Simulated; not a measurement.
**triplet BH5O: levels of theory compared**

Aim: a comparison of 6 runs (U-wB97M-V/STO-3G, U-wB97X/STO-3G, UB3LYP/STO-3G, UHSE06/STO-3G, UMP2/STO-3G, UCCSDT(Q)/STO-3G) of triplet BH5O. 

The calculation is run with an electronic-structure code.

53 further runs of the same task are left out: 53 set aside as unsound or not needed.

## (1) The molecule

The species is BH5O (7 atoms), meant as a triplet with charge 0. SMILES of the parent species: `[H]B([H])([H])<-O`. The shape is that of a GFN2-xTB optimisation. That shape belongs to the parent species and isn't relaxed for this state.

Bond lengths: B1–O2 1.700 Å, O2–H3 0.963 Å, O2–H4 0.962 Å, B1–H5 1.182 Å, B1–H6 1.191 Å, B1–H7 1.182 Å. Angles: B1–O2–H3 102.2°, B1–O2–H4 102.2°, O2–B1–H5 103.7°, O2–B1–H6 104.3°, O2–B1–H7 103.7°, H3–O2–H4 109.6°, H5–B1–H6 114.2°, H5–B1–H7 114.8°, H6–B1–H7 114.2°.

## (2) A single-point energy at U-wB97M-V/STO-3G (run 1)

The input, run.yaml:

```yaml
crystal:
  periodic: [false, false, false]
  atoms:
    - {symbol: B, position_ang: [0.067800, -0.111690, -0.668890]}
    - {symbol: O, position_ang: [0.100820, -0.146640, 1.030730]}
    - {symbol: H, position_ang: [-0.836060, -0.142600, 1.252490]}
    - {symbol: H, position_ang: [0.486320, 0.708910, 1.244780]}
    - {symbol: H, position_ang: [1.210120, -0.068530, -0.970290]}
    - {symbol: H, position_ang: [-0.544260, 0.876330, -0.930190]}
    - {symbol: H, position_ang: [-0.484730, -1.115770, -0.958620]}
basis:
  gaussian:
    orbitals: STO-3G
magnetization:
  spin_polarized: true
  initial_magnetization: 2
hamiltonian:
  xc: {name: wB97M-V}
accuracy: high
```

Run with:

```sh
$ dft run run.yaml --threads 1 --pin off --max-ram 2610MiB --events-out events.jsonl --progress --plain --runs-dir runs
```

What it wrote:

```text
Warning: RAYON_NUM_THREADS=1 ignored (pool sized by the plan → 1); use --threads N
Functional definition: wB97M-V
  name "wB97M-V"
  parameter omega = 0.3/bohr
  parameter cx = 0.15
  parameter cx01 = 1.007
  parameter cx10 = 0.259
  parameter css00 = 0.443
  parameter css04 = -1.437
  parameter css10 = -4.535
  parameter css20 = -3.390
  parameter css43 = 4.278
  parameter cos00 = 1.000
  parameter cos10 = 1.358
  parameter cos20 = 2.924
  parameter cos21 = -8.812
  parameter cos60 = -1.390
  parameter cos61 = 9.142
  parameter b = 6.0
  parameter c = 0.01
  gx(w, u) = 1 - cx + cx01*u + cx10*w
  gss(w, u) = css00 + css04*u^4 + css10*w + css20*w^2 + css43*w^4*u^3
  gos(w, u) = cos00 + cos10*w + (cos20 + cos21*u)*w^2 + (cos60 + cos61*u)*w^6
  exchange = spin_sum(e_x_unif_sr(omega)*gx(b97_w, b97_u_x)) + cx*exact_x_sr(omega) + exact_x_lr(omega)
  correlation = spin_sum(e_c_pw_mod_same_spin*gss(b97_w, b97_u_same))
      + integral(e_c_pw_mod_opposite_spin*gos(b97_w_opposite, b97_u_opposite)) + vv10(b, c)
251 factors; integrals over basis functions are off by at most 5.0e-8 eV
141 factors; integrals over basis functions are off by at most 1.4e-9 eV
mean field evaluation 1: about -2753.6165 eV, gradient 1.2e1 eV
mean field evaluation 2: about -2754.6755 eV, gradient 1.1e1 eV
mean field evaluation 4: about -2755.5336 eV, gradient 9.5e-1 eV
mean field evaluation 8: about -2755.5584 eV, gradient 2.2e-1 eV
mean field evaluation 16: about -2755.5667 eV, gradient 3.6e-3 eV
mean field evaluation 32: about -2755.5667 eV, gradient 1.2e-7 eV
mean field -2755.56665815 eV, -101.2652068969 hartree, gradient 2.9e-8 eV, S^2 2.003097; 4 other end points of the search recorded, 0 dependent functions left out
reference -2755.56666059 eV, -101.2652069864 hartree; 10, 8 occupied and 5, 7 virtual orbitals, 251 factors
Total energy: -2755.56666059 eV, -101.2652069864 hartree
```

It took 29 s on 1 thread of Arm Neoverse V2, shared host; peak memory 0.48 GiB.

## (3) The energy at U-wB97X/STO-3G (run 2)

The input, molecule.yaml:

```yaml
crystal:
  periodic: [false, false, false]
  atoms:
    - {symbol: B, position_ang: [0.067800, -0.111690, -0.668890]}
    - {symbol: O, position_ang: [0.100820, -0.146640, 1.030730]}
    - {symbol: H, position_ang: [-0.836060, -0.142600, 1.252490]}
    - {symbol: H, position_ang: [0.486320, 0.708910, 1.244780]}
    - {symbol: H, position_ang: [1.210120, -0.068530, -0.970290]}
    - {symbol: H, position_ang: [-0.544260, 0.876330, -0.930190]}
    - {symbol: H, position_ang: [-0.484730, -1.115770, -0.958620]}
basis:
  gaussian:
    orbitals: STO-3G
magnetization:
  spin_polarized: true
  initial_magnetization: 2
hamiltonian:
  xc: {name: wB97X}
accuracy: high
```

Run with:

```sh
$ dft run molecule.yaml --threads 1 --pin off --max-ram 2610MiB --events-out events.jsonl --progress --plain --runs-dir runs
```

What it wrote (excerpt; [...] marks lines left out):

```text
Warning: RAYON_NUM_THREADS=1 ignored (pool sized by the plan → 1); use --threads N
Functional definition: wB97X
  name "wB97X"
[...]
      + exact_x_lr(omega)
[...]
      + integral(e_c_pw_opposite_spin*poly(b97_u_opposite, 1, cos1, cos2, cos3, cos4))
251 factors; integrals over basis functions are off by at most 5.0e-8 eV
141 factors; integrals over basis functions are off by at most 1.4e-9 eV
[...]
mean field -2755.78967405 eV, -101.2734025802 hartree, gradient 2.8e-8 eV, S^2 2.004408; 4 other end points of the search recorded, 0 dependent functions left out
reference -2755.78967257 eV, -101.2734025255 hartree; 10, 8 occupied and 5, 7 virtual orbitals, 251 factors
Total energy: -2755.78967257 eV, -101.2734025255 hartree
```

It took 11 s on 1 thread of Arm Neoverse V2, shared host; peak memory 0.39 GiB.

Runs 3 to 5 aren't shown in full; the table further down has their settings and results.

## (4) The energy at UCCSDT(Q)/STO-3G (run 6)

The input, in.yaml:

```yaml
basis:
  gaussian: {orbitals: STO-3G}
crystal:
  periodic: [false, false, false]
  atoms:
    - {symbol: B, position_ang: [0.067800, -0.111690, -0.668890]}
    - {symbol: O, position_ang: [0.100820, -0.146640, 1.030730]}
    - {symbol: H, position_ang: [-0.836060, -0.142600, 1.252490]}
    - {symbol: H, position_ang: [0.486320, 0.708910, 1.244780]}
    - {symbol: H, position_ang: [1.210120, -0.068530, -0.970290]}
    - {symbol: H, position_ang: [-0.544260, 0.876330, -0.930190]}
    - {symbol: H, position_ang: [-0.484730, -1.115770, -0.958620]}
total_charge: 0
magnetization: {spin_polarized: true, initial_magnetization: 2}
correlation: {method: ccsdt_q, frozen_orbitals: {B: 1, H: 0, O: 1}}
accuracy: high
scf: {omitted_lower_state_checks: [cluster_reference, increment]}
```

Run with:

```sh
$ dft run in.yaml --threads 1 --pin off --max-ram 2610MiB --events-out events.jsonl --progress --plain --runs-dir runs
```

What it wrote:

```text
Warning: RAYON_NUM_THREADS=1 ignored (pool sized by the plan → 1); use --threads N
[... 13 lines left out ...]
2 core orbitals not correlated: weight in the atoms' cores, before any rotation towards them, 1.000 or more for the frozen orbitals, at most 0.000 for the correlated occupied ones
[... 55 lines left out ...]
Total energy: -2742.56249791 eV, -100.7873128226 hartree
Checks for a lower state left out: cluster_reference, increment
```

Run time: 1.1 s. Hardware: 1 thread of Arm Neoverse V2, shared host; peak memory 0.094 GiB.

## (5) Overview of the runs

```csv
run,level,frozen core orbitals,energy (Eh),⟨S²⟩,wall time
1,U-wB97M-V/STO-3G,–,-101.265207,2.003,29 s
2,U-wB97X/STO-3G,–,-101.273403,2.004,11 s
3,UB3LYP/STO-3G,–,-101.313738,2.003,2 s
4,UHSE06/STO-3G,–,-101.185529,2.004,2.5 s
5,UMP2/STO-3G,2,-100.744358,2.011,0.14 s
6,UCCSDT(Q)/STO-3G,2,-100.787313,2.011,1.1 s
```

## (6) What came out

```
                                          quantity          value
                               run 6: total energy  -100.78731 Eh
run 6: correlation energy (2 core orbitals frozen)     -120.5 mEh
          run 6: ⟨S²⟩ of the reference determinant          2.011
                              run 6: T1 diagnostic          0.060
```

Totals of different functionals can't be ranked against each other. In runs 1, 2, 3, 4, 5, 6 the basis is minimal, so the values are rough. All runs together took 46 s, the longest 29 s.
